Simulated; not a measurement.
Reactions of `C[Si]S`.

Calculated with an electronic-structure code (gas phase, PBE0-D4/def2-TZVP geometries, no zero-point term in ΔE). CCSD(T)/CBS is the MP2 limit (def2-TZVPP, def2-QZVPP) plus CCSD(T) − MP2 in def2-TZVPP, frozen cores. This one scheme is used for every species. DFT in def2-TZVPP. Each species was taken in one conformer, which may not be the lowest.

| reaction | r2SCAN-D4 (kcal/mol) | CCSD(T)/CBS(def2) (kcal/mol) |
| --- | --- | --- |
| `C[Si]S` + NH₃ → `N[Si]S` + CH₄ | -27.2 | -26.1 |
| `C[Si]S` + H₂O → `C[Si]O` + H₂S | -2.8 | -3.2 |
| `C[Si]S` + H₂S → `S[Si]S` + CH₄ | -27.1 | -25.3 |
| `C[Si]S` + `CC(C)CS` → `CCC(C)CS` + `[SiH]S` | 11.2 | 10.2 |
| `C[Si]S` + H–F → `C[Si]F` + H₂S | -10.7 | -11.2 |
| `C[Si]S` + `C#CN` → `C#CNC` + `[SiH]S` | 17.0 | 16.8 |

Largest T1 diagnostic: 0.016, for `[SiH]S`.

Wall times of runs on species here: PBE0-D4/def2-TZVP vibrational analysis (13 runs), 0.8 to 85 s each. They ran on 2 to 4 threads of various AMD EPYC and Arm Neoverse processors (where recorded). Some shared hosts; development build.
